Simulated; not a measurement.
Related cells compared by their volume per atom.

Cell A: B2O (P-3m1), 6 atoms in the cell; this is a cell whose start was taken from, or built on, an entry of a structure database, and that this text hasn't matched to a measured one; metallic (partly filled levels) with PBE, k-point mesh 18×18×6 on the run's own vectors.
```yaml
crystal:
  lattice:
    - [2.54515, 0.00000, 0.00000]
    - [-1.27258, 2.20417, 0.00000]
    - [0.00000, 0.00000, 9.67088]
  atoms:
    - { symbol: B, position: [0.00000, 0.00000, 0.40984] }
    - { symbol: B, position: [0.00000, 0.00000, 0.59016] }
    - { symbol: B, position: [0.66667, 0.33333, 0.02934] }
    - { symbol: B, position: [0.33333, 0.66667, 0.97066] }
    - { symbol: O, position: [0.66667, 0.33333, 0.35247] }
    - { symbol: O, position: [0.33333, 0.66667, 0.64753] }
```

Cell B: B2O (P2), 24 atoms in the cell; this is a structure built by hand that this text hasn't matched to a measured one; metallic (partly filled levels) with PBE, k-point mesh 9×9×3 on the run's own vectors.
```
CELL_PARAMETERS angstrom
     -3.64617     0.00000    -0.09223
     -0.09223     0.00000    -3.59661
      0.00000   -13.93787     0.00000
ATOMIC_POSITIONS crystal
  B  0.00000 0.00000 0.01601
  B  0.76572 0.75088 0.10470
  O  0.50000 0.50000 0.06944
  B  0.23428 0.24912 0.10470
  O  0.00000 0.50000 0.17696
  B  0.74367 0.24654 0.24991
  O  0.50000 0.00000 0.17736
  B  0.25633 0.75346 0.24991
  B  0.00000 0.00000 0.33100
  B  0.70658 0.79680 0.41137
  B  0.50000 0.50000 0.33178
  B  0.29342 0.20320 0.41137
  O  0.00000 0.50000 0.52824
  B  0.75629 0.25655 0.57055
  B  0.50000 0.00000 0.50333
  B  0.24371 0.74345 0.57055
  O  0.00000 0.00000 0.64729
  B  0.74902 0.75047 0.72013
  O  0.50000 0.50000 0.64759
  B  0.25098 0.24953 0.72013
  O  0.00000 0.50000 0.76581
  B  0.63948 0.28636 0.96257
  O  0.50000 0.00000 0.76676
  B  0.36052 0.71364 0.96257
```

Plane-wave PAW calculations with the program, its PAW set soft_1. Each column's cells are at rest at that level. No structure search was made; lower ones may exist. Larger cells are relaxed from a start prepared with the learned potential CHGNet, on a coarser mesh till forces fall under 0.03 eV/Å, which some starts already meet. The meshes named are those of the closing points.

Values (Å³):

```tsv
cell	PBE+D3(BJ)	r2SCAN+D4 (own geometry)
A	9.04	9.05
B	7.61	7.56
```

With PBE+D3(BJ) the value of A exceeds that of B by 1.43 Å³. With r2SCAN+D4 (own geometry) the value of A exceeds that of B by 1.49 Å³.
